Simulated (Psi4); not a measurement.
**AlH3 (SMILES [AlH3]) at B3LYP/6-31G(d) (Cartesian functions)**

Aim: the vertical singlet–triplet gap of AlH3 at B3LYP/6-31G* (Cartesian functions), from 2 runs. 

Program for the calculation: Psi4 1.11.

### Step 1. The structure to begin with

AlH3: 4 atoms, total charge 0, spin state singlet. SMILES: `[AlH3]`. The coordinates come from a PBE0-D4/def2-TZVP relaxation.

Bond lengths: Al1–H2 1.586 Å, Al1–H3 1.586 Å, Al1–H4 1.586 Å. Angles: H2–Al1–H3 120.0°, H2–Al1–H4 120.0°, H3–Al1–H4 120.0°.

### Step 2. A single-point energy at B3LYP/6-31G(d) (Cartesian functions)

alh3.xyz

```xyz
4
AlH3
Al     0.013700    -0.014800    -0.005100
H      0.633200     0.670900     1.283600
H     -1.340800    -0.832000     0.105100
H      0.749400     0.115700    -1.403900
```

run.py

```python
import psi4

psi4.set_memory(2200000000)
psi4.set_num_threads(1)
psi4.set_output_file('output.dat', False)

with open('alh3.xyz') as f:
    atoms = ''.join(f.readlines()[2:])
m = psi4.geometry('0 1\n' + atoms + 'symmetry c1')

options = {'basis': '6-31G*', 'reference': 'rks', 'puream': False, 'e_convergence': 1e-09, 'd_convergence': 1e-08, 'scf_type': 'pk', 'dft_radial_points': 99, 'dft_spherical_points': 590}
psi4.set_options(options)

e = psi4.energy("B3LYP", molecule=m)
print(f'total energy {e:.8f} hartree = {e * 27.211386:.5f} eV')
```

Command:

```
python run.py
```

output.dat:

```text
Psi4 1.11 release

   => Loading Basis Set <=

    Name: 6-31G*
    Role: ORBITAL
    Keyword: BASIS

         ---------------------------------------------------------
                                   SCF
                              RKS Reference
                        1 Threads,   2098 MiB Core
         ---------------------------------------------------------

  ==> Geometry <==

    Molecular point group: c1
    Full point group: C1

    Geometry (in Angstrom), charge = 0, multiplicity = 1:

       Center              X                  Y                   Z               Mass
    ------------   -----------------  -----------------  -----------------  -----------------
         AL          -0.000023511988     0.000033588554    -0.000003358855    26.981538530000
         H            0.619476488012     0.685733588554     1.288696641145     1.007825032230
         H           -1.354523511988    -0.817166411446     0.110196641145     1.007825032230
         H            0.735676488012     0.130533588554    -1.398803358855     1.007825032230

  Running in c1 symmetry.

  Rotational constants: A =      4.43438  B =      4.43420  C =      2.21715 [cm^-1]
  Rotational constants: A = 132939.30202  B = 132934.09030  C =  66468.35585 [MHz]
  Nuclear repulsion =   13.592190814956911

  Charge       = 0
  Multiplicity = 1
  Electrons    = 16
  Nalpha       = 8
  Nbeta        = 8

  ==> Algorithm <==

  SCF Algorithm Type is PK.
  DIIS enabled.
  MOM disabled.
  Fractional occupation disabled.
  Guess Type is SAD.
  Energy threshold   = 1.00e-09
  Density threshold  = 1.00e-08
  Integral threshold = 1.00e-12

  ==> Primary Basis <==

  Basis Set: 6-31G*
    Blend: 6-31G*
    Number of shells: 14
    Number of basis functions: 25
    Number of Cartesian functions: 25
    Spherical Harmonics?: false
    Max angular momentum: 2

  ==> DFT Potential <==

   => LibXC <=

    Version 7.1.2

   => Composite Functional: B3LYP <=

    B3LYP Hyb-GGA Exchange-Correlation Functional

    Deriv               =              1
    GGA                 =           TRUE
    Meta                =          FALSE

    Exchange Hybrid     =           TRUE
    MP2 Hybrid          =          FALSE

   => Exchange Functionals <=

    0.0800   Slater exchange
    0.7200         Becke 88

   => Exact (HF) Exchange <=

    0.2000               HF

   => Correlation Functionals <=

    0.1900   Vosko, Wilk & Nusair (VWN5_RPA)
    0.8100   Lee, Yang & Parr

   => LibXC Density Thresholds  <==

    XC_HYB_GGA_XC_B3LYP:  1.00E-15

   => Molecular Quadrature <=

    Radial Scheme          =       TREUTLER
    Pruning Scheme         =           NONE
    Nuclear Scheme         =       TREUTLER

    Blocking Scheme        =         OCTREE
    BS radius alpha        =              1
    Pruning alpha          =              1
    Radial Points          =             99
    Spherical Points       =            590
    Total Points           =         224700
    Total Blocks           =           1655
    Max Points             =            256
    Max Functions          =             25
    Weights Tolerance      =       1.00E-15

  ==> Integral Setup <==

  Using in-core PK algorithm.
   Calculation information:
      Number of atoms:                   4
      Number of AO shells:              14
      Number of primitives:             39
      Number of atomic orbitals:        25
      Number of basis functions:        25

      Integral cutoff                 1.00e-12
      Number of threads:                 1

  Performing in-core PK
  Using 105950 doubles for integral storage.
  We computed 5565 shell quartets total.
  Whereas there are 5565 unique shell quartets.

  ==> DiskJK: Disk-Based J/K Matrices <==

    J tasked:                  Yes
    K tasked:                  Yes
    wK tasked:                  No
    Memory [MiB]:             1414
    Schwarz Cutoff:          1E-12

  Cached 100.0% of DFT collocation blocks in 0.155 [GiB].

  Minimum eigenvalue in the overlap matrix is 1.0719412783E-02.
  Reciprocal condition number of the overlap matrix is 2.3169149781E-03.
    Using symmetric orthogonalization.

  ==> Pre-Iterations <==

  SCF Guess: Superposition of Atomic Densities via on-the-fly atomic UHF (no occupation information).

   -------------------------
    Irrep   Nso     Nmo
   -------------------------
     A         25      25
   -------------------------
    Total      25      25
   -------------------------

  ==> Iterations <==

                        Total Energy        Delta E     RMS |[F,P]|

   @RKS iter SAD:  -243.75239816781672   -2.43752e+02   0.00000e+00
   @RKS iter   1:  -244.18536621765628   -4.32968e-01   5.57779e-03 DIIS/ADIIS
   @RKS iter   2:  -244.20359891807448   -1.82327e-02   1.30186e-03 DIIS/ADIIS
   @RKS iter   3:  -244.20464952735733   -1.05061e-03   4.12002e-05 DIIS
   @RKS iter   4:  -244.20465038329581   -8.55938e-07   9.28362e-06 DIIS
   @RKS iter   5:  -244.20465042555867   -4.22629e-08   1.81054e-07 DIIS
   @RKS iter   6:  -244.20465042559687   -3.81988e-11   2.11869e-08 DIIS
   @RKS iter   7:  -244.20465042559718   -3.12639e-13   1.55102e-09 DIIS
  Energy and wave function converged.

  ==> Post-Iterations <==

   Electrons on quadrature grid:
      Ntotal   =   16.0000000048 ; deviation = 4.761e-09

    Orbital Energies [Eh]
    ---------------------

    Doubly Occupied:

       1A    -56.052034     2A     -4.142112     3A     -2.700425
       4A     -2.691657     5A     -2.691657     6A     -0.423261
       7A     -0.307183     8A     -0.307172

    Virtual:

       9A     -0.070994    10A      0.058764    11A      0.067270
      12A      0.067278    13A      0.110377    14A      0.194047
      15A      0.200164    16A      0.200173    17A      0.459220
      18A      0.459224    19A      0.574211    20A      0.586537
      21A      0.586539    22A      0.956581    23A      1.066016
      24A      1.066039    25A      2.056960

    Final Occupation by Irrep:
              A
    DOCC [     8 ]
    NA   [     8 ]
    NB   [     8 ]

  @RKS Final Energy:  -244.20465042559718

   => Energetics <=

    Nuclear Repulsion Energy =             13.5921908149569113
    One-Electron Energy =                -365.5992173625028272
    Two-Electron Energy =                 123.7209909377833839
    DFT Exchange-Correlation Energy =     -15.9186148158346317
    Empirical Dispersion Energy =           0.0000000000000000
    VV10 Nonlocal Energy =                  0.0000000000000000
    Total Energy =                       -244.2046504255972081

Computation Completed

Properties will be evaluated at   0.000000,   0.000000,   0.000000 [a0]

Properties computed using the SCF density matrix

 Multipole Moments:

 ------------------------------------------------------------------------------------
     Multipole            Electronic (a.u.)      Nuclear  (a.u.)        Total (a.u.)
 ------------------------------------------------------------------------------------

 L = 1.  Multiply by 2.5417464519 to convert [e a0] to [Debye]
 Dipole X            :         -0.0010427            0.0006119           -0.0004308
 Dipole Y            :          0.0014709           -0.0008742            0.0005968
 Dipole Z            :         -0.0001290            0.0000874           -0.0000416
 Magnitude           :                                                    0.0007372

 ------------------------------------------------------------------------------------

	total time  =          4 seconds =       0.07 minutes
```

On the terminal:

```text
total energy -244.20465043 hartree = -6645.14701 eV
```

Wall time 6.1 s (1 thread of Intel Xeon Platinum 8259CL at 2.50GHz (Skylake/Cascade Lake), shared host); peak memory 0.37 GiB.

### Step 3. The triplet: energy and gradient at UB3LYP/6-31G(d) (Cartesian functions)

alh3.json

```json
{
  "schema_name": "qcschema_input",
  "schema_version": 1,
  "molecule": {
    "schema_name": "qcschema_molecule",
    "schema_version": 2,
    "symbols": ["Al", "H", "H", "H"],
    "geometry": [0.02588925, -0.02796795, -0.0096376, 1.19657458, 1.26781726, 2.42565245, -2.53374479, -1.57225214, 0.19861022, 1.41616076, 0.21864131, -2.65298651],
    "molecular_charge": 0,
    "molecular_multiplicity": 3,
    "fix_symmetry": "c1"
  },
  "driver": "gradient",
  "model": {
    "method": "b3lyp",
    "basis": "6-31G*"
  },
  "keywords": {
    "reference": "uks",
    "puream": false,
    "e_convergence": 1e-09,
    "d_convergence": 1e-08,
    "scf_type": "pk",
    "dft_radial_points": 99,
    "dft_spherical_points": 590,
    "maxiter": 100,
    "scf_properties": ["QUADRUPOLE", "LOWDIN_CHARGES", "MAYER_INDICES"]
  }
}
```

Command:

```
psi4 --qcschema alh3.json -n 1 --memory 2200MB
```

stdout:

```text
[...]
  Running in c1 symmetry.
[...]
  Nuclear repulsion =   13.592190812029287
[...]
  Multiplicity = 3
[...]
  Nalpha       = 9
  Nbeta        = 7
[...]
    Number of basis functions: 25
[...]
   @UKS iter   1:  -243.99646372459421   -2.44066e-01   5.69732e-03 ADIIS/DIIS
[...]
   @UKS iter  16:  -244.02050918301754   -2.84217e-13   2.56860e-09 DIIS
[...]
   @S^2 Observed:                2.004691436E+00
[...]
    Orbital Energies [Eh]
    ---------------------
    Alpha Occupied:
       1A    -56.058763     2A     -4.151669     3A     -2.707807
       4A     -2.705645     5A     -2.701321     6A     -0.498030
       7A     -0.393546     8A     -0.344489     9A     -0.142730
    Alpha Virtual:
      10A      0.003046    11A      0.044364    12A      0.046763
      13A      0.091090    14A      0.168761    15A      0.173340
      16A      0.181242    17A      0.422435    18A      0.436862
      19A      0.530641    20A      0.555523    21A      0.556947
      22A      0.865852    23A      0.979614    24A      1.021295
      25A      2.036597
[...]
  @UKS Final Energy:  -244.02050918301754
   => Energetics <=
    Nuclear Repulsion Energy =             13.5921908120292869
    One-Electron Energy =                -365.1711775131401509
    Two-Electron Energy =                 123.4038839374252632
    DFT Exchange-Correlation Energy =     -15.8454064193319439
    Empirical Dispersion Energy =           0.0000000000000000
    VV10 Nonlocal Energy =                  0.0000000000000000
    Total Energy =                       -244.0205091830175377
[...]
 Multipole Moments:
 ------------------------------------------------------------------------------------
     Multipole            Electronic (a.u.)      Nuclear  (a.u.)        Total (a.u.)
 ------------------------------------------------------------------------------------
 L = 1.  Multiply by 2.5417464519 to convert [e a0] to [Debye]
 Dipole X            :          0.2384853            0.0006119            0.2390972
 Dipole Y            :          0.0426320           -0.0008742            0.0417579
 Dipole Z            :         -0.4537856            0.0000874           -0.4536982
 Magnitude           :                                                    0.5145418
 L = 2.  Multiply by 1.3450342976 to convert [e a0^2] to [Debye ang]
 Quadrupole XX       :        -22.6266560            9.8550853          -12.7715707
 Quadrupole XY       :         -4.8713081            5.8126131            0.9413050
[...]
  -Total Gradient:
     Atom            X                  Y                   Z
    ------   -----------------  -----------------  -----------------
       1        0.018035548688     0.003143337036    -0.034228289252
       2       -0.013450495769    -0.008264944170     0.000330575648
       3        0.006745460428     0.007110336692     0.012384082698
       4       -0.011330534395    -0.001988754599     0.021513571861
[...]
```

The result, in JSON:

```text
{
 "driver": "gradient",
 "model": {
  "method": "b3lyp",
  "basis": "6-31G*"
 },
 "success": true,
 "return_result": [0.018035548688057224, 0.0031433370355443578, -0.03422828925171616, -0.01345049576874104, -0.0082649441701583, 0.00033057564849436893, 0.006745460428365491, 0.007110336691931118, 0.012384082697885003, -0.011330534395059343, -0.001988754598996732, 0.021513571861126818],
 "properties": {
  "calcinfo_nbasis": 25,
  "calcinfo_nmo": 25,
  "calcinfo_nalpha": 9,
  "calcinfo_nbeta": 7,
  "calcinfo_natom": 4,
  "nuclear_repulsion_energy": 13.592190812029287,
  "return_energy": -244.02050918301754,
  "return_gradient": [0.018035548688057224, 0.0031433370355443578, -0.03422828925171616, -0.01345049576874104, -0.0082649441701583, 0.00033057564849436893, 0.006745460428365491, 0.007110336691931118, 0.012384082697885003, -0.011330534395059343, -0.001988754598996732, 0.021513571861126818],
  "scf_one_electron_energy": -365.17117751314015,
  "scf_two_electron_energy": 123.40388393742526,
  "scf_xc_energy": -15.845406419331944,
  "scf_dipole_moment": [0.23909717984269244, 0.04175789551557475, -0.45369817164018167],
  "scf_total_energy": -244.02050918301754,
  "scf_total_gradient": [0.018035548688057224, 0.0031433370355443578, -0.03422828925171616, -0.01345049576874104, -0.0082649441701583, 0.00033057564849436893, 0.006745460428365491, 0.007110336691931118, 0.012384082697885003, -0.011330534395059343, -0.001988754598996732, 0.021513571861126818],
  "scf_iterations": 16
 }
}
```

It took 17 s on 1 thread of Intel Xeon Platinum 8259CL at 2.50GHz (Skylake/Cascade Lake), shared host; peak memory 0.38 GiB.

### Step 4. Outcome

Level: B3LYP/6-31G* (Cartesian functions).

| quantity | value |
| --- | --- |
| singlet: total energy | -244.20465 Eh |
| singlet: dipole moment | 0.00 D |
| singlet: HOMO energy | -8.36 eV |
| singlet: LUMO energy | -1.93 eV |
| singlet: HOMO–LUMO gap | 6.43 eV |
| triplet: total energy | -244.02051 Eh |
| triplet: dipole moment | 1.31 D |
| triplet: HOMO energy (highest over α and β) | -3.88 eV |
| triplet: ⟨S²⟩ | 2.005 |
| triplet: largest force on an atom | 1.996 eV/Å |
| vertical energy of the triplet above the singlet | 5.011 eV |

**Reading.** At this shape the triplet lies 5.01 eV (116 kcal/mol) above the singlet.
